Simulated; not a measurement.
Calculated with an electronic-structure code (gas phase, PBE0-D4/def2-TZVP geometries, no zero-point term in ΔE). CCSD(T)/CBS is the MP2 limit (def2-TZVPP, def2-QZVPP) plus CCSD(T) − MP2 in def2-TZVPP, frozen cores. This one scheme is used for every species. Double bonds are as drawn, so ΔE can hold a change between cis and trans. Functionals use def2-TZVPP. B3LYP here is the variant with VWN-RPA as its local correlation; programs differ in this. Each species was taken in one conformer, which may not be the lowest.

`C/C=C/C(F)F` → `C/C=C\F` + `[CH]F`  (formal loss of a carbene)

`C/C=C/C(F)F`:

Z-matrix (Å, degrees):
```
C
C 1 1.487
H 1 1.094 2 110.6
H 1 1.091 2 111.9 3 -121.0
H 1 1.094 2 110.8 3 117.9
C 2 1.325 1 124.8 3 120.8
H 2 1.087 1 116.9 3 -59.0
C 6 1.488 2 124.0 1 180.0
H 6 1.087 2 121.4 1 0.4
F 8 1.365 6 109.9 2 124.8
F 8 1.356 6 111.9 2 5.8
H 8 1.097 6 113.2 2 -115.9
```

`C/C=C\F`:

Z-matrix (Å, degrees):
```
C
C 1 1.489
H 1 1.094 2 110.9
H 1 1.094 2 110.9 3 118.6
H 1 1.090 2 111.5 3 -120.7
C 2 1.320 1 125.7 3 120.9
H 2 1.085 1 118.7 3 -59.1
F 6 1.342 2 122.5 1 -0.0
H 6 1.083 2 125.4 1 180.0
```

`[CH]F`:

Cartesian coordinates in Å:
```
C -0.361 0.339 0.119
F -0.361 -0.946 -0.086
H 0.722 0.607 -0.033
```

```csv
level,ΔE (kJ/mol),difference from CCSD(T)/CBS
r2SCAN-D4,428.7,20.9
PBE0-D4,429.9,22.1
B3LYP-D4,403.4,-4.4
ωB97X-V,413.2,5.4
ωB97M-V,405.8,-2.0
B2PLYP,405.6,-2.2
B3LYP,393.7,-14.1
HF/def2-TZVPP,369.0,-38.8
MP2/def2-TZVPP,431.9,24.1
SCS-MP2/def2-TZVPP,412.8,5.0
CCSD(T)/def2-TZVPP,403.6,-4.2
HF/def2-QZVPP,367.9,-39.9
MP2/def2-QZVPP,433.9,26.1
SCS-MP2/def2-QZVPP,414.5,6.7
HF/CBS(def2),367.7,-40.1
MP2/CBS(def2),436.1,28.3
CCSD(T)/CBS,407.8,0
```

Largest T1 diagnostic among the species: 0.018.

The D4 term adds +9.7 kJ/mol with B3LYP and +5.3 kJ/mol with PBE0; it sums over pairs of atoms, weighted by their polarisabilities, and B3LYP, whose exchange is more repulsive, gets the larger term. From PBE to PBE0 (25 % exact exchange), in def2-TZVPP and without D4, ΔE moves by +12.5 kJ/mol.

CCSD(T)/CBS has its own doubt, a few kJ/mol and more with outer-core shells, so smaller differences from it don't rank the levels.

Wall-clock times of runs on species here (3 to 12 atoms): PBE0-D4/def2-TZVPP single point (3 runs), 0.71 to 3 s each; r2SCAN-D4/def2-TZVPP single point (3 runs), 1.1 to 5.5 s each; wB97X-V/def2-TZVPP single point (3 runs), 1.5 to 8 s each; wB97M-V/def2-TZVPP single point (3 runs), 1.8 to 12 s each; MP2/def2-QZVPP single point (2 runs), 19 to 32 s each; PBE0-D4/def2-TZVP vibrational analysis (2 runs), 5.5 s to 2.9 min each. They ran on 2 to 4 threads of Arm Neoverse V1 (where recorded). Some hosts were shared, and the program was a development build.
